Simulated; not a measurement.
Job for the program: R-CCSD(T)/cc-pV(T+d)Z on CH4S (SMILES CS), a point of a torsion scan. Files ending in .json are basis or fitting sets from the Basis Set Exchange.

Input:
```yaml
crystal:
  periodic: [false, false, false]
  atoms:
    - {symbol: C, position_ang: [-0.51662675, 0.02206259, 0.02181690]}
    - {symbol: S, position_ang: [1.16196229, 0.73256685, -0.13856282]}
    - {symbol: H, position_ang: [-0.61873374, -0.45389006, 0.98845284]}
    - {symbol: H, position_ang: [-1.23878119, 0.82653226, -0.08029632]}
    - {symbol: H, position_ang: [-0.65683061, -0.70466406, -0.77273758]}
    - {symbol: H, position_ang: [1.61371398, 0.36413442, 1.05579825]}
basis:
  gaussian:
    orbitals: cc-pV_T+d_Z.json
magnetization: {spin_polarized: false}
correlation: {method: ccsd_t, electrons: outside_noble_gas}
scf: {lower_state_search: off}
```

Program output:

```
WARN dft: RAYON_NUM_THREADS=2 ignored (pool sized by the plan → 2); use --threads N
Functional definition: HF
these checks for a lower state are left out or cut short: stability, starts, cluster_reference, orbital_swaps, neighbouring_geometries, increment
integrals: 0.21 GiB planned
701 factors; integrals over basis functions are off by at most 9.3e-4 eV
mean field: 0.21 GiB planned
mean field evaluation 1: about -11910.9224 eV, gradient 1.8e1 eV
mean field evaluation 2: about -11910.9235 eV, gradient 1.8e1 eV
mean field evaluation 4: about -11911.9407 eV, gradient 2.3e0 eV
mean field evaluation 8: about -11911.9607 eV, gradient 9.2e-5 eV
mean field -11911.96069929 eV, -437.7564814820 hartree, gradient 2.4e-6 eV, S^2 0.000000; 0 other end points of the search recorded, 0 dependent functions left out
6 core orbitals not correlated
reference -11911.96069929 eV, -437.7564814820 hartree; 7, 7 occupied and 112, 112 virtual orbitals, 701 factors
second order -9.88956041 eV of doubles, -0.00000000 eV of singles
coupled cluster: 0.52 GiB planned
cycle   1  -10.51021965 eV  change   -6.2e-1 eV  update   6.3e-2
cycle   2  -10.78803331 eV  change   -2.8e-1 eV  update   1.9e-2
cycle   3  -10.81742646 eV  change   -2.9e-2 eV  update   6.2e-3
cycle   4  -10.81664611 eV  change    7.8e-4 eV  update   1.6e-3
cycle   5  -10.81645694 eV  change    1.9e-4 eV  update   4.2e-4
cycle   6  -10.81640003 eV  change    5.7e-5 eV  update   1.3e-4
cycle   7  -10.81639985 eV  change    1.8e-7 eV  update   4.1e-5
cycle   8  -10.81640303 eV  change   -3.2e-6 eV  update   1.4e-5
perturbative correction -0.42654847 eV, -0.0156753671 hartree
Total energy: -11923.20365079 eV, -438.1696523287 hartree
Checks for a lower state left out: stability, starts, cluster_reference, orbital_swaps, neighbouring_geometries, increment
```

The run converged.

Cost: around 7 core-seconds (rough).
